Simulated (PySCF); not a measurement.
Computed with PBE-D3(BJ)/def2-TZVP // B3LYP-D3(BJ)/def2-TZVP (PySCF). Gas-phase values, no solvent. One relaxed conformer stands for a flexible species; it need not be the lowest. 

Reference species (SMILES): `S` (neutral, multiplicity 1).

The HOMO is -6.19 eV. The LUMO is -0.43 eV and the HOMO–LUMO gap is 5.76 eV.

After one change: the HOMO rises by 0.71 eV; the LUMO increases by 0.02 eV; the HOMO–LUMO gap falls by 0.70 eV.

Name the change that produced these shifts. The new species is one of these.
(A) `N#CS`
(B) `CC#CS`
(C) `CC(C)S` (C–C–S–H torsion 64°)
(D) `BS`

C, `CC(C)S` (C–C–S–H torsion 64°)
